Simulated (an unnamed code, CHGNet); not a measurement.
For BiOCl (P4/nmm, No. 129), the machine-learned potential CHGNet 0.3.0 (trained on PBE and PBE+U data) gives:

| Item | Result |
|---|---|
| equilibrium lattice constant a | 3.917 Å |
| lattice parameter c | 8.167 Å |

### Question
What does r²SCAN-D4 in the unnamed code (PAW) give for the same quantities?

### Answer

- lattice constant a: 3.889 Å (drops by 0.7 %)
- lattice parameter c: 7.431 Å (decreases by 9.0 %)

Changes are worked out from the printed values.

Unless a cell is named, each level is at its own relaxed cell (CHGNet 0.3.0 20.88, r²SCAN-D4 18.73 Å³/atom).

Levels without +SOC leave out spin–orbit coupling, which shifts energies and cells of such heavy elements.

Caveats: both levels keep the same layered structure, and CHGNet 0.3.0's longer c comes mainly from a wider gap between the chlorine planes of neighbouring layers. Its PBE training data lack dispersion, which helps to hold such layers together. The unnamed code's density-functional and Hartree–Fock values are scalar-relativistic unless marked +SOC, with PAW data made under PBE.

The unnamed code is a first-principles code.
